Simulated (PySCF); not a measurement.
A molecule has these computed properties:

```
Item                                                                                                 Value
----------------------------------------------------------------------------------------------  ----------
dipole moment (M06-2X/def2-TZVPD, PySCF; gas phase, geometry r2SCAN-D4/def2-TZVP)                   0.22 D
mean static polarisability (PBE0/def2-TZVPD, PySCF; gas phase, geometry PBE0-D3(BJ)/def2-TZVP)  40.6 bohr³
dipole moment (PBE0/def2-TZVPD, PySCF; gas phase, geometry PBE0-D3(BJ)/def2-TZVP)                   0.21 D
mean static polarisability (PBE/def2-TZVPD, PySCF; gas phase, geometry PBE0-D3(BJ)/def2-TZVP)   42.8 bohr³
mean static polarisability (M06-2X/def2-TZVPD, PySCF; gas phase, geometry r2SCAN-D4/def2-TZVP)  39.9 bohr³
dipole moment (PBE/def2-TZVPD, PySCF; gas phase, geometry PBE0-D3(BJ)/def2-TZVP)                    0.23 D
```

Task: Identify it.
A. C3H7 (SMILES C[CH]C, multiplicity 2)
B. C2H2F2+ (cation of SMILES C=C(F)F, multiplicity 2)
C. CH5N+ (cation of SMILES CN, multiplicity 2)
D. CH3Be+ (SMILES [Be+][CH3])

Result: A, C3H7 (SMILES C[CH]C, multiplicity 2). The others differ: CH3Be+ (SMILES [Be+][CH3]) has mean static polarisability 26.2 bohr³ (PBE0/def2-TZVPD, PySCF; gas phase, geometry B3LYP-D3(BJ)/def2-TZVPD) and mean static polarisability 27.7 bohr³ (PBE/def2-TZVPD, PySCF; gas phase, geometry B3LYP-D3(BJ)/def2-TZVPD); C2H2F2+ (cation of SMILES C=C(F)F, multiplicity 2) has mean static polarisability 23.8 bohr³ (PBE/def2-TZVPD, PySCF; gas phase, geometry B3LYP-D3(BJ)/def2-SVP) and mean static polarisability 23.1 bohr³ (PBE0/def2-TZVPD, PySCF; gas phase, geometry B3LYP-D3(BJ)/def2-SVP); CH5N+ (cation of SMILES CN, multiplicity 2) has mean static polarisability 20.7 bohr³ (PBE/def2-TZVPD, PySCF; gas phase, geometry B3LYP-D3(BJ)/def2-TZVP) and mean static polarisability 20.2 bohr³ (M06-2X/def2-TZVPD, PySCF).
